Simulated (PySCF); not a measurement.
Species: C4H5FO.
SMILES with atom numbers: `[O:1]=[C:2]1[CH2:3][CH:4]([F:5])[CH2:6]1` (hydrogens: H7, H8 on C3; H9 on C4; H10, H11 on C6)

Geometry (PBE0-D3(BJ)/def2-SVP, Å), atoms numbered from 1 in this order:
```
atom  x, y, z in Å
O1     2.204    0.427    0.422
C2     1.054    0.240    0.161
C3    -0.130    1.159   -0.120
C4    -1.040   -0.050    0.159
F5    -2.003   -0.281   -0.779
C6     0.169   -1.000    0.104
H7    -0.229    2.070    0.488
H8    -0.172    1.428   -1.188
H9    -1.518   -0.014    1.151
H10    0.231   -1.482   -0.886
H11    0.302   -1.762    0.886
```

Level: B3LYP/def2-SVPD in PySCF, non-relativistic, on one gas-phase PBE0-D3(BJ)/def2-SVP geometry that isn't relaxed in the solvent. The solvent is an IEF-PCM continuum (Bondi radii, 1.10 Å for H, scaled by 1.2), and excitations are vertical TDDFT with non-equilibrium linear response and a frozen core. The model holds no explicit solvent molecules, cavitation or dispersion.

```csv
run,E − E(gas) (kcal/mol),HOMO (eV),HOMO–LUMO gap (eV),dipole (D),lowest singlet (eV),static polarisability (au)
gas,0.00,-7.35,5.98,1.64,4.22,49.7
P,-5.74,-7.31,6.11,2.12,4.34,61.7
Q,-7.03,-7.31,6.13,2.23,4.37,65.1
```

Task: The runs were made in tetrahydrofuran and water. Which run belongs to which solvent?

Result: P = tetrahydrofuran, Q = water. The dielectric constants are 7.426 (tetrahydrofuran), 78.36 (water), and the energy falls further as ε rises. The optical constants n² used for the excitations are 1.97, 1.78 in the same order. In this model the ground state sees the solvent through ε alone.

Task: How constant is the ratio of the lowering to (ε − 1)/(2ε + 1)?

Result: 
```csv
solvent,(ε − 1)/(2ε + 1),E − E(gas) (kcal/mol),ratio (kcal/mol),polarisation term (kcal/mol)
tetrahydrofuran,0.405,-5.74,-14.2,-6.59
water,0.490,-7.03,-14.3,-8.30
```

The ratio changes by +1.1 % in size from tetrahydrofuran to water. The polarisation term is half the interaction of the solute with the induced surface charges.

Run times: 3 timed runs behind this (TDDFT B3LYP/def2-SVPD; inputs of 11 atoms) needed 22 to 79 s of wall time each, on one thread (processor not recorded).
